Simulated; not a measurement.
Input:

Input:
```yaml
crystal:
  periodic: [false, false, false]
  atoms:
    - {symbol: C, position_ang: [-0.06202131, -0.12897927, 0.24357143]}
    - {symbol: C, position_ang: [-0.00836144, -0.78607026, -0.96303711]}
    - {symbol: C, position_ang: [-0.01037813, 0.73506140, -0.97201260]}
    - {symbol: C, position_ang: [-0.03390126, -0.02224928, 1.59714360]}
    - {symbol: H, position_ang: [0.77768823, -1.43566092, -1.33626297]}
    - {symbol: H, position_ang: [0.90443913, 1.34040822, -1.07804562]}
    - {symbol: H, position_ang: [-0.89271719, 1.26925688, -1.34476163]}
    - {symbol: H, position_ang: [0.07922200, -0.89460119, 2.23650899]}
    - {symbol: H, position_ang: [-0.18065935, 0.93402158, 2.08856936]}
basis:
  gaussian:
    orbitals: def2-TZVPD
hamiltonian:
  xc: {name: HSE06}
total_charge: -1
output: {forces: true}
```

**Question.** Predict the final energy.

**Answer.** -155.17963 Eh (HSE06/def2-TZVPD). The basis has 193 functions.
